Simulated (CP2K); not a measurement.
# PM6 run of C2H3FO (SMILES O/C=C\F)

Aim: the energy change on altering one bond length of C2H3FO at PM6, from 2 runs. 

The results are computed with CP2K 2026.2.

4 further runs of the same task are left out: 1 that didn't finish, 3 set aside as unsound or not needed.

## 1. The molecule

The species is C2H3FO (7 atoms), meant as a singlet with charge 0. As SMILES, `O/C=C\F`. Geometry: relaxed at GFN2-xTB. This is one conformer, not always the lowest.

Bond lengths: O1–C2 1.347 Å, C2–C3 1.325 Å, C3–F4 1.359 Å, O1–H5 0.968 Å, C2–H6 1.078 Å, C3–H7 1.074 Å. Angles: O1–C2–C3 125.9°, C2–C3–F4 120.5°, O1–C2–H6 113.2°, C3–C2–H6 120.8°, C2–O1–H5 109.3°, C2–C3–H7 126.3°, F4–C3–H7 113.2°.

## 2. A single-point energy at PM6

Contents of mol.inp:

```
&GLOBAL
  PROJECT mol
  RUN_TYPE ENERGY
  PRINT_LEVEL MEDIUM
&END GLOBAL
&FORCE_EVAL
  METHOD Quickstep
  &DFT
    ! Quickstep
    &QS
      METHOD PM6
      EPS_DEFAULT 1.0E-10
      &SE
        &COULOMB
          CUTOFF [angstrom] 50
          RC_RANGE [angstrom] 0
        &END COULOMB
        &EXCHANGE
          CUTOFF [angstrom] 50
          RC_RANGE [angstrom] 0
        &END EXCHANGE
      &END SE
    &END QS
    ! cluster boundary conditions
    &POISSON
      PERIODIC NONE
      POISSON_SOLVER ANALYTIC
    &END POISSON
    &SCF
      SCF_GUESS ATOMIC
      EPS_SCF 1.0E-07
      MAX_SCF 30
      &OT
        MINIMIZER CG
        PRECONDITIONER FULL_SINGLE_INVERSE
      &END OT
      &OUTER_SCF
        EPS_SCF 1.0E-07
        MAX_SCF 8
      &END OUTER_SCF
    &END SCF
    ! extra output
    &PRINT
      &MOMENTS
        PERIODIC F
        REFERENCE COM
        MAX_MOMENT 1
      &END MOMENTS
      &MO_CUBES
        NLUMO 3
        NHOMO -1
        WRITE_CUBE F
      &END MO_CUBES
      &HIRSHFELD OFF
      &END HIRSHFELD
    &END PRINT
  &END DFT
  &SUBSYS
    ! box in angstrom
    &CELL
      ABC 10.7 10.5 10.2
      PERIODIC NONE
    &END CELL
    &COORD
      O     -0.965380     1.164100    -0.168430
      C      0.069840     0.497710     0.378410
      C      0.496610    -0.704430     0.020170
      F     -0.119790    -1.383870    -0.982940
      H     -1.356370     0.625680    -0.871450
      H      0.554090     1.042040     1.173010
      H      1.321000    -1.241230     0.451230
    &END COORD
    &TOPOLOGY
      &CENTER_COORDINATES
      &END CENTER_COORDINATES
    &END TOPOLOGY
  &END SUBSYS
&END FORCE_EVAL
```

The run is started by

```sh
OMP_NUM_THREADS=1 cp2k.psmp mol.inp > mol.out
```

Standard output:

```text
CP2K| version string:                                       CP2K version 2026.2
[...]
 GLOBAL| Method name                                                        CP2K
[...]
 GLOBAL| Run type                                                         ENERGY
[...]
                             - Atoms:                                          7
[...]
                             - Spherical basis functions:                     19
[...]
 Number of electrons:                                                         24
[...]
     1 OT CG       0.80E-01    0.0     0.47866091       -33.7085257230 -3.37E+01
[...]
    11 OT CG       0.26E+00    0.0     0.00000010       -38.5007973549 -1.07E-12
  *** SCF run converged in    11 steps ***
  Core-core repulsion energy [eV]:                           1502.00183156136904
  Core Hamiltonian energy [eV]:                             -1740.20276956581370
  Two-electron integral energy [eV]:                        -1618.91807520495627
  Electronic energy [eV]:                                   -2549.66180716829149
  Total energy [eV]:                                        -1047.65997560692267
  Atomic reference energy [eV]:                              1044.42975785684030
  Heat of formation [kcal/mol]:                               -74.49059683509574
[...]
 SE_DIPOLE| Moment [Debye]         -0.62002873      -0.00714459      -0.58416192
 SE_DIPOLE| Derivative [a.u.]       0.00000000       0.00000000       0.00000000
 *** WARNING in qs_scf_post_se.F:140 :: Printing of MO cube files not ***
 *** implemented for Semi-Empirical method.                           ***
 ENERGY| Total FORCE_EVAL ( QS ) energy [hartree]            -38.500797354872489
[...]
```

Wall time 0.66 s (1 thread of Arm Neoverse V1, shared host).

## 3. The distorted shape

Contents of qs.inp:

```
&GLOBAL
  PROJECT qs
  RUN_TYPE ENERGY
  PRINT_LEVEL MEDIUM
&END GLOBAL
&FORCE_EVAL
  METHOD QS
  &DFT
    &QS
      METHOD PM6
      EPS_DEFAULT 1.0E-10
      &SE
        &COULOMB
          CUTOFF [angstrom] 50
          RC_RANGE [angstrom] 0
        &END COULOMB
        &EXCHANGE
          CUTOFF [angstrom] 50
          RC_RANGE [angstrom] 0
        &END EXCHANGE
      &END SE
    &END QS
    &POISSON
      PERIODIC NONE
      POISSON_SOLVER ANALYTIC
    &END POISSON
    &SCF
      SCF_GUESS ATOMIC
      EPS_SCF 1.0E-07
      MAX_SCF 30
      &OT
        MINIMIZER CG
        PRECONDITIONER FULL_SINGLE_INVERSE
      &END OT
      &OUTER_SCF
        EPS_SCF 1.0E-07
        MAX_SCF 8
      &END OUTER_SCF
    &END SCF
    &PRINT
      &MOMENTS
        PERIODIC F
        REFERENCE COM
        MAX_MOMENT 1
      &END MOMENTS
      &MO_CUBES
        NLUMO 3
        NHOMO -1
        WRITE_CUBE F
      &END MO_CUBES
      &HIRSHFELD OFF
      &END HIRSHFELD
    &END PRINT
  &END DFT
  &SUBSYS
    &CELL
      ABC 10.7 10.5 10.2
      PERIODIC NONE
    &END CELL
    &COORD
      O     -1.013827     1.109642    -0.247927
      C      0.021393     0.443252     0.298913
      C      0.448163    -0.758888    -0.059327
      F     -0.168237    -1.438328    -1.062437
      H     -1.404817     0.571222    -0.950947
      H      0.554090     1.042040     1.173010
      H      1.272553    -1.295688     0.371733
    &END COORD
    &TOPOLOGY
      &CENTER_COORDINATES
      &END CENTER_COORDINATES
    &END TOPOLOGY
  &END SUBSYS
&END FORCE_EVAL
```

The run is started by

```sh
OMP_NUM_THREADS=1 cp2k.psmp qs.inp > qs.out
```

Standard output:

```text
CP2K| version string:                                       CP2K version 2026.2
[...]
 GLOBAL| Method name                                                        CP2K
[...]
 GLOBAL| Run type                                                         ENERGY
[...]
                             - Atoms:                                          7
[...]
                             - Spherical basis functions:                     19
[...]
 Number of electrons:                                                         24
[...]
     1 OT CG       0.80E-01    0.0     0.47770811       -33.7378593507 -3.37E+01
[...]
    11 OT CG       0.25E+00    0.0     0.00000010       -38.4971111768 -1.00E-12
  *** SCF run converged in    11 steps ***
  Core-core repulsion energy [eV]:                           1495.61369547152253
  Core Hamiltonian energy [eV]:                             -1739.70595340244495
  Two-electron integral energy [eV]:                        -1606.93482333765678
  Electronic energy [eV]:                                   -2543.17336507127311
  Total energy [eV]:                                        -1047.55966959975080
  Atomic reference energy [eV]:                              1044.42975785684030
  Heat of formation [kcal/mol]:                               -72.17748517561873
[...]
 SE_DIPOLE| Moment [Debye]         -0.68109921      -0.12896163      -0.71783855
 SE_DIPOLE| Derivative [a.u.]       0.00000000       0.00000000       0.00000000
 *** WARNING in qs_scf_post_se.F:140 :: Printing of MO cube files not ***
 *** implemented for Semi-Empirical method.                           ***
 ENERGY| Total FORCE_EVAL ( QS ) energy [hartree]            -38.497111176775100
[...]
```

Run time: 0.66 s. Hardware: 1 thread of Arm Neoverse V1, shared host.

## 4. Results

Level: PM6.

| quantity | value |
| --- | --- |
| first shape: total energy | -38.50080 Eh |
| first shape: dipole moment | 0.85 D |
| first shape: heat of formation | -74.5 kcal/mol |
| distorted shape: total energy | -38.49711 Eh |
| distorted shape: dipole moment | 1.00 D |
| distorted shape: heat of formation | -72.2 kcal/mol |
| energy change with the C2–H6 bond stretched from 1.078 to 1.186 Å | 0.100 eV |

In words: With the C2–H6 bond stretched from 1.078 to 1.186 Å the energy rises by 0.10 eV (2.3 kcal/mol). The first shape isn't relaxed at this level, so the change isn't measured from a minimum.
